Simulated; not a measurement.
Compare A (`CC(O)C#N`) with its isomer B (`NC1=COC1`).

Gas-phase electronic energies from the program, PBE0-D4/def2-TZVP geometries. CCSD(T)/CBS adds triple-zeta CCSD(T) − MP2 to the extrapolated MP2 energy (def2 sets, frozen cores). Functionals use def2-TZVPP. B3LYP here is the variant with VWN-RPA as its local correlation; programs differ in this. Each species was taken in one conformer, which may not be the lowest.

(1) Which isomer does CCSD(T)/CBS put lower? Give the gap. (An estimate is asked.)

(2) Give E(B) − E(A) in kcal/mol with CCSD/def2-TZVPP, B2PLYP, B3LYP-D4, B3LYP, MP2/def2-TZVPP, CCSD(T)/def2-SVP, ωB97M-V. (Estimate.)

(3) Does the order hold for the free energy at 298.15 K (harmonic terms from PBE0-D4)? (Estimate.)

Largest T1 diagnostic: 0.013.

Answers

(1) The calculation gave: A, by 39.1 kcal/mol.

(2) The calculation gave: CCSD/def2-TZVPP 41.7, B2PLYP 40.1, B3LYP-D4 37.1, B3LYP 37.4, MP2/def2-TZVPP 41.9, CCSD(T)/def2-SVP 42.3, ωB97M-V 37.0. None reverses the order clearly.

(3) The program gave: Yes: G(B) − G(A) = +40.5 kcal/mol, for one conformer each.

From PBE to PBE0 (25 % exact exchange), in def2-TZVPP and without D4, E(B) − E(A) moves by +0.9 kcal/mol. At CCSD(T), def2-SVP lies +3.2 kcal/mol from the extrapolated value and def2-TZVPP +1.7 kcal/mol.

Wall-clock times of runs on species here (10 atoms): PBE0-D4/def2-TZVPP single point (2 runs), 1.3 to 3.4 s each; CCSD(T)/def2-SVP single point (2 runs), 2.5 to 6.5 s each; PBE0-D4/def2-TZVP relaxation (2 runs), 15 to 33 s each; PBE0-D4/def2-TZVP vibrational analysis (2 runs), 70 s to 3 min each. They ran on 2 threads of AMD EPYC 9R45 or Arm Neoverse V1. The hosts were shared, and the program was a development build.
